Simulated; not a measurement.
## How the surface energy of the (111) face of bcc Ta moves with the method

No measured value is used here.

```json
[
 {"level (code)": "LDA", "value (J/m²)": "3.05"},
 {"level (code)": "PBE", "value (J/m²)": "2.72"},
 {"level (code)": "r²SCAN", "value (J/m²)": "2.97"}
]
```

Density-functional levels without +SOC have no spin–orbit coupling. Computed faces are unreconstructed. Each level is taken at its own relaxed cell. The program's density-functional and Hartree–Fock values are scalar-relativistic unless marked +SOC, with PAW data made under PBE.

The program is a first-principles code.
